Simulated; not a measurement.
Rutile PbO₂

These are PBE (PAW) values and carry that method's errors.

Run with plane-wave cutoff 500 eV, 10×8×1 k mesh (along the axes of the cell as run), Fermi–Dirac smearing 0.05 eV, scalar-relativistic PAW data made under PBE.

Cell: relaxed at this level.

| Quantity | Value |
|---|---|
| surface energy of the (101) face | 0.86 J/m² |
| work function of the (101) face | 7.21 eV |

The slab of 36 atoms is relaxed and unreconstructed.

Spin–orbit coupling is not included; it can shift volumes and moduli of such heavy elements.

Computed values are for the static lattice.

It cost very roughly 2.2 core-hours of CPU time.

The program is a first-principles code.
